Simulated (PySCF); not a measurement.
Work out the structure from these simulated measurements.

Formula: C4H3ClS.

| Quantity | Value |
| --- | --- |
| 1H NMR | chemical shifts (computed TMS as zero) by class: 7.19 (1 H), 7.07 (1 H), 6.98 (1 H) ppm [GIAO PBE0/pcSseg-1] |
| Rotational structure | rotational constants A, B, C: 7.225, 1.512, 1.250 GHz [GFN2-xTB] |
| Dipole | 1.34 D [CAM-B3LYP/def2-SVPD] |
| Triplet | lowest triplet excitation (Tamm–Dancoff): 3.77 eV [TDA CAM-B3LYP/def2-SVPD] |
| Polarisability | 75.5 au [CAM-B3LYP/def2-SVPD] |
| 13C NMR | chemical shifts (computed TMS as zero) by class: 136.4 (1 C), 133.8 (1 C), 132.9 (1 C), 128.7 (1 C) ppm [GIAO PBE0/pcSseg-1] |
| UV, first state | lowest singlet excitation: 5.62 eV (220 nm, f = 0.091) [TDDFT CAM-B3LYP/def2-SVPD] |

Electronic properties: PySCF, gas phase, density fitting. Levels stand in brackets. Geometry: GFN2-xTB; no solvent, vibrations or thermal averaging. NMR values are class means; diastereotopic atoms form classes of their own.

Problem. Propose a structure and show how it fits.

Solution. Numbering: `[Cl:1][c:2]1[cH:3][cH:4][s:5][cH:6]1`. Its formula, C4H3ClS, gives 3 degrees of unsaturation: 1 ring and 2 π bonds in the structure found (Kekulé form). 4 carbons fall into 4 classes; from least to most shielded: aromatic C–Cl carbon [C2] (136.4 ppm), aromatic CH next to a ring sulfur [C4] (133.8 ppm), aromatic CH carbon [C3] (132.9 ppm), aromatic CH next to a ring sulfur [C6] (128.7 ppm). Hydrogen classes from least to most shielded: 1 H on an aromatic CH next to a ring sulfur, C4 (7.19 ppm), 1 H on an aromatic CH carbon, C3 (7.07 ppm), 1 H on an aromatic CH next to a ring sulfur, C6 (6.98 ppm). The optimised geometry has point group Cs and is an asymmetric top. Structure: 3-chlorothiophene (`Clc1ccsc1`). Computed isomers that give other values at the same levels: `Clc1cccs1` (13C chemical shifts (computed TMS as zero) by class: 147.5 (1 C), 132.4 (1 C), 131.3 (1 C), 130.4 (1 C) ppm). The assignments are read from this structure; whether some other isomer fits the data as well wasn't checked.

Wall time of the runs with 9 atoms in the input: PBE0/pcSseg-1 NMR shielding (2 runs), 11 to 16 s each; TDDFT CAM-B3LYP/def2-SVPD, 14 s. They ran on one thread (processor not recorded). Each time covers all that its run computed.
